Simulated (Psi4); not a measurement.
# CCSD(T)/aug-cc-pVDZ (sweep point 7) run of [NH4]+ (ammonium)

What is the energy change on altering one bond length of [NH4]+ (ammonium) at CCSD(T)/aug-cc-pVDZ (sweep point 7)? 

The calculation is run with Psi4 1.11.

### 1 The system as given

[NH4]+ has 5 atoms, charge +1, and is taken as a singlet. As SMILES, `[NH4+]`. The shape is that of a PBE0-D4/def2-TZVP optimisation.

Bond lengths: N1–H2 1.024 Å, N1–H3 1.024 Å, N1–H4 1.024 Å, N1–H5 1.024 Å. Angles: H2–N1–H3 109.5°, H2–N1–H4 109.5°, H2–N1–H5 109.5°, H3–N1–H4 109.5°, H3–N1–H5 109.5°, H4–N1–H5 109.5°.

### 2 A single-point energy at CCSD(T)/aug-cc-pVDZ (sweep point 7)

Contents of h4n.dat:

```
memory 1600 mb

molecule molecule1 {
  1 1
  N      0.000010     0.000010     0.000000
  H      0.453330    -0.447860     0.801010
  H     -0.972430     0.216180     0.235210
  H      0.023940    -0.633460    -0.803650
  H      0.495160     0.865130    -0.232580
  symmetry c1
}

set globals {
  puream true
  scf_type pk
  num_frozen_docc 1
}

e_tot = energy('ccsd(t)/aug-cc-pVDZ')
print_variables()
```

Run with:

```console
$ psi4 -i h4n.dat -o h4n.out -n 1
```

h4n.out:

```text
Psi4 1.11 release

   => Loading Basis Set <=

    Name: AUG-CC-PVDZ
    Role: ORBITAL
    Keyword: BASIS

         ---------------------------------------------------------
                                   SCF
                              RHF Reference
                        1 Threads,   1525 MiB Core
         ---------------------------------------------------------

  ==> Geometry <==

    Molecular point group: c1
    Full point group: C1

    Geometry (in Angstrom), charge = 1, multiplicity = 1:

       Center              X                  Y                   Z               Mass
    ------------   -----------------  -----------------  -----------------  -----------------
         N            0.000002235342     0.000002794178     0.000000558836    14.003074004430
         H            0.453322235342    -0.447867205822     0.801010558836     1.007825032230
         H           -0.972437764658     0.216172794178     0.235210558836     1.007825032230
         H            0.023932235342    -0.633467205822    -0.803649441164     1.007825032230
         H            0.495152235342     0.865122794178    -0.232579441164     1.007825032230

  Running in c1 symmetry.

  Rotational constants: A =      5.98718  B =      5.98685  C =      5.98680 [cm^-1]
  Rotational constants: A = 179491.04920  B = 179481.30006  C = 179479.65772 [MHz]
  Nuclear repulsion =   16.375270078084789

  Charge       = 1
  Multiplicity = 1
  Electrons    = 10
  Nalpha       = 5
  Nbeta        = 5

  ==> Algorithm <==

  SCF Algorithm Type is PK.
  DIIS enabled.
  MOM disabled.
  Fractional occupation disabled.
  Guess Type is SAD.
  Energy threshold   = 1.00e-08
  Density threshold  = 1.00e-08
  Integral threshold = 1.00e-12

  ==> Primary Basis <==

  Basis Set: AUG-CC-PVDZ
    Blend: AUG-CC-PVDZ
    Number of shells: 29
    Number of basis functions: 59
    Number of Cartesian functions: 61
    Spherical Harmonics?: true
    Max angular momentum: 2

  ==> Integral Setup <==

  Using in-core PK algorithm.
   Calculation information:
      Number of atoms:                   5
      Number of AO shells:              29
      Number of primitives:             53
      Number of atomic orbitals:        61
      Number of basis functions:        59

      Integral cutoff                 1.00e-12
      Number of threads:                 1

  Performing in-core PK
  Using 3134670 doubles for integral storage.
  We computed 94830 shell quartets total.
  Whereas there are 94830 unique shell quartets.

  ==> DiskJK: Disk-Based J/K Matrices <==

    J tasked:                  Yes
    K tasked:                  Yes
    wK tasked:                  No
    Memory [MiB]:             1144
    Schwarz Cutoff:          1E-12

  Minimum eigenvalue in the overlap matrix is 1.9870329925E-03.
  Reciprocal condition number of the overlap matrix is 2.2594616013E-04.
    Using symmetric orthogonalization.

  ==> Pre-Iterations <==

  SCF Guess: Superposition of Atomic Densities via on-the-fly atomic UHF (no occupation information).

   -------------------------
    Irrep   Nso     Nmo
   -------------------------
     A         59      59
   -------------------------
    Total      59      59
   -------------------------

  ==> Iterations <==

                        Total Energy        Delta E     RMS |[F,P]|

   @RHF iter SAD:   -56.46040855220473   -5.64604e+01   0.00000e+00
   @RHF iter   1:   -56.49463135683636   -3.42228e-02   5.05327e-03 DIIS/ADIIS
   @RHF iter   2:   -56.54147012744960   -4.68388e-02   1.81461e-03 DIIS/ADIIS
   @RHF iter   3:   -56.54688847066941   -5.41834e-03   5.16236e-04 DIIS/ADIIS
   @RHF iter   4:   -56.54759312447210   -7.04654e-04   7.81910e-05 DIIS
   @RHF iter   5:   -56.54760680837607   -1.36839e-05   4.50505e-06 DIIS
   @RHF iter   6:   -56.54760688457898   -7.62029e-08   3.98104e-07 DIIS
   @RHF iter   7:   -56.54760688491351   -3.34524e-10   2.87953e-08 DIIS
   @RHF iter   8:   -56.54760688491521   -1.70530e-12   1.79928e-09 DIIS
  Energy and wave function converged.

  ==> Post-Iterations <==

    Orbital Energies [Eh]
    ---------------------

    Doubly Occupied:

       1A    -15.948384     2A     -1.547819     3A     -0.998955
       4A     -0.998939     5A     -0.998934

    Virtual:

       6A     -0.147146     7A     -0.089490     8A     -0.089489
       9A     -0.089489    10A     -0.009706    11A      0.001698
      12A      0.001700    13A      0.001706    14A      0.041386
      15A      0.041387    16A      0.041389    17A      0.082845
      18A      0.082850    19A      0.196374    20A      0.293922
      21A      0.293924    22A      0.293925    23A      0.297245
      24A      0.297246    25A      0.297247    26A      0.359195
      27A      0.404649    28A      0.404653    29A      0.404662
      30A      0.484807    31A      0.484812    32A      0.484833
      33A      0.597833    34A      0.597840    35A      0.867424
      36A      0.956569    37A      0.956606    38A      0.956616
      39A      1.507461    40A      1.507484    41A      1.507494
      42A      1.602492    43A      1.602508    44A      1.602513
      45A      1.962416    46A      1.962440    47A      1.990400
      48A      2.049306    49A      2.049319    50A      2.049324
      51A      2.141877    52A      2.141882    53A      2.141903
      54A      2.614881    55A      2.639389    56A      2.639445
      57A      3.160720    58A      3.160749    59A      3.160758

    Final Occupation by Irrep:
              A
    DOCC [     5 ]
    NA   [     5 ]
    NB   [     5 ]

  @RHF Final Energy:   -56.54760688491521

   => Energetics <=

    Nuclear Repulsion Energy =             16.3752700780847888
    One-Electron Energy =                -104.8596917466866216
    Two-Electron Energy =                  31.9368147836866321
    Total Energy =                        -56.5476068849152114

Computation Completed

Properties will be evaluated at   0.000000,   0.000000,   0.000000 [a0]

Properties computed using the SCF density matrix

 Multipole Moments:

 ------------------------------------------------------------------------------------
     Multipole            Electronic (a.u.)      Nuclear  (a.u.)        Total (a.u.)
 ------------------------------------------------------------------------------------

 L = 1.  Multiply by 2.5417464519 to convert [e a0] to [Debye]
 Dipole X            :          0.0000135           -0.0000291           -0.0000156
 Dipole Y            :          0.0000146           -0.0000364           -0.0000218
 Dipole Z            :          0.0000024           -0.0000073           -0.0000049
 Magnitude           :                                                    0.0000272

 ------------------------------------------------------------------------------------

	total time  =          1 seconds =       0.02 minutes
 MINTS: Wrapper to libmints.

   Calculation information:
      Number of threads:                 1
      Number of atoms:                   5
      Number of AO shells:              29
      Number of SO shells:              29
      Number of primitives:             53
      Number of atomic orbitals:        61
      Number of basis functions:        59

      Number of irreps:                  1
      Integral cutoff                 1.00e-12
      Number of functions per irrep: [  59 ]

 OEINTS: Overlap, kinetic, potential, dipole, and quadrupole integrals
         stored in file 35.

      Computing two-electron integrals...done
      Computed 1530616 non-zero two-electron integrals.
        Stored in file 33.

	Wfn Parameters:
	--------------------
	Wavefunction         = CCSD_T
	Number of irreps     = 1
	Number of MOs        = 59
	Number of active MOs = 58
	AO-Basis             = NONE
	Semicanonical        = false
	Reference            = RHF
	Print Level          = 1

	IRREP	# MOs	# FZDC	# DOCC	# SOCC	# VIRT	# FZVR
	-----	-----	------	------	------	------	------
	 A	   59	    1	    4	    0	    54	    0
	Transforming integrals...
	IWL integrals will be deleted.
	(OO|OO)...
	Presorting SO-basis two-electron integrals.
	Sorting File: SO Ints (nn|nn) nbuckets = 1
	Constructing frozen core operators
	Starting first half-transformation.
	Sorting half-transformed integrals.
	First half integral transformation complete.
	Starting second half-transformation.
	Two-electron integral transformation complete.
	(OO|OV)...
	Starting second half-transformation.
	Two-electron integral transformation complete.
	(OO|VV)...
	Starting second half-transformation.
	Two-electron integral transformation complete.
	(OV|OO)...
	Starting first half-transformation.
	Sorting half-transformed integrals.
	First half integral transformation complete.
	Starting second half-transformation.
	Two-electron integral transformation complete.
	(OV|OV)...
	Starting second half-transformation.
	Two-electron integral transformation complete.
	(OV|VV)...
	Starting second half-transformation.
	Two-electron integral transformation complete.
	(VV|OO)...
	Starting first half-transformation.
	Sorting half-transformed integrals.
	First half integral transformation complete.
	Starting second half-transformation.
	Two-electron integral transformation complete.
	(VV|OV)...
	Starting second half-transformation.
	Two-electron integral transformation complete.
	(VV|VV)...
	Starting second half-transformation.
	Two-electron integral transformation complete.
	Frozen core energy     =    -48.86772043813954

	Size of irrep 0 of <ab|cd> integrals:      8.503 (MW) /     68.024 (MB)
	Total:                                     8.503 (MW) /     68.024 (MB)

	Size of irrep 0 of <ia|bc> integrals:      0.630 (MW) /      5.039 (MB)
	Total:                                     0.630 (MW) /      5.039 (MB)

	Size of irrep 0 of tijab amplitudes:       0.047 (MW) /      0.373 (MB)
	Total:                                     0.047 (MW) /      0.373 (MB)

	Nuclear Rep. energy          =     16.37527007808479
	SCF energy                   =    -56.54760688491521
	One-electron energy          =    -39.02101949578929
	Two-electron energy          =     14.96586297092888
	Reference energy             =    -56.54760688491516

	total time  =          2 seconds =       0.03 minutes
            **************************
            *                        *
            *        CCENERGY        *
            *                        *
            **************************

    Nuclear Rep. energy (wfn)     =   16.375270078084789
    SCF energy          (wfn)     =  -56.547606884915211
    Reference energy    (file100) =  -56.547606884915162

    Input parameters:
    -----------------
    Wave function   =     CCSD_T
    Reference wfn   =     RHF
    Brueckner       =     No
    Memory (Mbytes) =     1600.0
    Maxiter         =     50
    R_Convergence   =     1.0e-07
    E_Convergence   =     1.0e-06
    Restart         =     Yes
    DIIS            =     Yes
    AO Basis        =     NONE
    ABCD            =     NEW
    Cache Level     =     2
    Cache Type      =     LOW
    Print Level     =     1
    Num. of threads =     1
    # Amps to Print =     10
    Print MP2 Amps? =     No
    Analyze T2 Amps =     No
    Print Pair Ener =     No
    Local CC        =     No
    SCS-MP2         =     False
    SCSN-MP2        =     False
    SCS-CCSD        =     False

MP2 correlation energy -0.1921274190982855
                Solving CC Amplitude Equations
                ------------------------------
  Iter             Energy              RMS        T1Diag      D1Diag    New D1Diag    D2Diag
  ----     ---------------------    ---------   ----------  ----------  ----------   --------
     0        -0.192127419098286    0.000e+00    0.000000    0.000000    0.000000    0.108934
     1        -0.204776799921355    3.181e-02    0.004060    0.006391    0.006391    0.119523
     2        -0.209667043680442    1.057e-02    0.004846    0.007437    0.007437    0.124874
     3        -0.209976651431816    2.245e-03    0.005010    0.007654    0.007654    0.125681
     4        -0.210013106773143    6.131e-04    0.004995    0.007604    0.007604    0.125840
     5        -0.210022506084351    1.359e-04    0.004989    0.007593    0.007593    0.125856
     6        -0.210023066078989    2.986e-05    0.004988    0.007590    0.007590    0.125855
     7        -0.210023317330438    4.318e-06    0.004988    0.007590    0.007590    0.125856
     8        -0.210023343960822    7.413e-07    0.004988    0.007590    0.007590    0.125856
     9        -0.210023330025196    1.587e-07    0.004988    0.007590    0.007590    0.125856
    10        -0.210023331810343    4.309e-08    0.004988    0.007590    0.007590    0.125856

    Iterations converged.

    Largest TIA Amplitudes:
              3  42         0.0058676537
              1  44         0.0054054301
              2  43         0.0053727758
              0   0         0.0030585800
              1  43         0.0025482552
              0  41        -0.0024387342
              2  44        -0.0024194888
              1   1        -0.0023300712
              3  18        -0.0022909202
              0   4         0.0022519903

    Largest TIjAb Amplitudes:
      3   3   8   8        -0.0216037285
      2   2   9   9        -0.0197355941
      3   3   8  21        -0.0165277942
      3   3  21   8        -0.0165277942
      2   2   9  22        -0.0157987076
      2   2  22   9        -0.0157987076
      1   1  10  10        -0.0156557459
      2   2  22  22        -0.0153142700
      3   3  21  21        -0.0149141052
      1   1  27  27        -0.0132656079

    SCF energy       (wfn)                    =  -56.547606884915211
    Reference energy (file100)                =  -56.547606884915162

    Opposite-spin MP2 correlation energy      =   -0.150411273242315
    Same-spin MP2 correlation energy          =   -0.041716145855971
    Singles MP2 correlation energy            =   -0.000000000000000
    MP2 correlation energy                    =   -0.192127419098286
      * MP2 total energy                      =  -56.739734304013446

    Opposite-spin CCSD correlation energy     =   -0.171340714439059
    Same-spin CCSD correlation energy         =   -0.038682617371284
    Singles CCSD correlation energy           =    0.000000000000000
    CCSD correlation energy                   =   -0.210023331810343
      * CCSD total energy                     =  -56.757630216725502

            **************************
            *                        *
            *        CCTRIPLES       *
            *                        *
            **************************

    Wave function   =    CCSD_T
    Reference wfn   =      RHF

    Nuclear Rep. energy (wfn)                =   16.375270078084789
    SCF energy          (wfn)                =  -56.547606884915211
    Reference energy    (file100)            =  -56.547606884915162
    CCSD energy         (file100)            =   -0.210023331810343
    Total CCSD energy   (file100)            =  -56.757630216725502

    Number of ijk index combinations:               20
    Approx. words needed per explicit thread:          629856
    Number of threads for explicit ijk threading:    1

    MKL num_threads set to 1 for explicit threading.

    (T) energy                                =   -0.004359521240501
      * CCSD(T) total energy                  =  -56.761989737966005

  Variable Map:
  ----------------------------------------------------------------------------
  "(T) CORRECTION ENERGY"                 =>      -0.004359521241
  "CC D1 DIAGNOSTIC"                      =>       0.007590183524
  "CC D2 DIAGNOSTIC"                      =>       0.125855806557
  "CC NEW D1 DIAGNOSTIC"                  =>       0.007590183524
  "CC T1 DIAGNOSTIC"                      =>       0.004988128079
  "CCSD CORRELATION ENERGY"               =>      -0.210023331810
  "CCSD DOUBLES ENERGY"                   =>      -0.210023331810
  "CCSD ITERATIONS"                       =>      10.000000000000
  "CCSD OPPOSITE-SPIN CORRELATION ENERGY" =>      -0.171340714439
  "CCSD SAME-SPIN CORRELATION ENERGY"     =>      -0.038682617371
  "CCSD SINGLES ENERGY"                   =>       0.000000000000
  "CCSD TOTAL ENERGY"                     =>     -56.757630216726
  "CCSD(T) CORRELATION ENERGY"            =>      -0.214382853051
  "CCSD(T) TOTAL ENERGY"                  =>     -56.761989737966
  "CURRENT CORRELATION ENERGY"            =>      -0.214382853051
  "CURRENT ENERGY"                        =>     -56.761989737966
  "CURRENT REFERENCE ENERGY"              =>     -56.547606884915
  "DD SOLVATION ENERGY"                   =>       0.000000000000
  "HF KINETIC ENERGY"                     =>      56.402099475977
  "HF POTENTIAL ENERGY"                   =>    -112.949706360892
  "HF TOTAL ENERGY"                       =>     -56.547606884915
  "HF VIRIAL RATIO"                       =>       2.002579822565
  "MP2 CORRELATION ENERGY"                =>      -0.192127419098
  "MP2 DOUBLES ENERGY"                    =>      -0.192127419098
  "MP2 OPPOSITE-SPIN CORRELATION ENERGY"  =>      -0.150411273242
  "MP2 SAME-SPIN CORRELATION ENERGY"      =>      -0.041716145856
  "MP2 SINGLES ENERGY"                    =>      -0.000000000000
  "MP2 TOTAL ENERGY"                      =>     -56.739734304013
  "NUCLEAR REPULSION ENERGY"              =>      16.375270078085
  "ONE-ELECTRON ENERGY"                   =>    -104.859691746687
  "PCM POLARIZATION ENERGY"               =>       0.000000000000
  "PE ENERGY"                             =>       0.000000000000
  "SCF ITERATION ENERGY"                  =>     -56.547606884915
  "SCF ITERATIONS"                        =>       8.000000000000
  "SCF TOTAL ENERGY"                      =>     -56.547606884915
  "TWO-ELECTRON ENERGY"                   =>      31.936814783687

  Array Variable Map:
  ----------------------------------------------------------------------------
  "CURRENT DIPOLE"                        =>      -0.000015649472 ... -0.000004872823 1 by 3
  "SCF DIPOLE"                            =>      -0.000015649472 ... -0.000004872823 1 by 3
  "SCF TOTAL ENERGIES"                    =>     -56.460408552205 ... -56.547606884915 1 by 9

    Psi4 run time: 0:00:04.03
```

It took 5.7 s on 1 thread of Intel Xeon at 2.70GHz, shared host; peak memory 0.35 GiB.

[end of part 1 of 2]
